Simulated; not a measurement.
We consider fcc Au, described by HSE06 (PAW).

An unreconstructed slab of the (110) face, held at its r²SCAN geometry and not relaxed again under HSE06, has 8 atoms, two equal faces of 12.029 Å² each and an energy of -105216.4608 eV. A bulk cell of 2 atoms with the same orientation and in-plane k mesh has -26304.5107 eV. Energies are extrapolated to zero smearing.

Settings: plane-wave cutoff 500 eV, 6×8×1 k mesh (along the axes of the cell as run), Fermi–Dirac smearing 0.1 eV, scalar-relativistic PAW data made under PBE.

Worked out: γ = (E_slab − N E_bulk per atom)/2A = [-105216.4608 − 8 × (-26304.5107/2)]/(2 × 12.029) = 0.0658 eV/Å². With 16.022 J/m² per eV/Å² this is 1.05 J/m², or 0.79 eV per surface cell and face.

Note: exact exchange on metals is sensitive to the k mesh and can open a false gap; the run warned that its exchange threshold was loose for the stress.
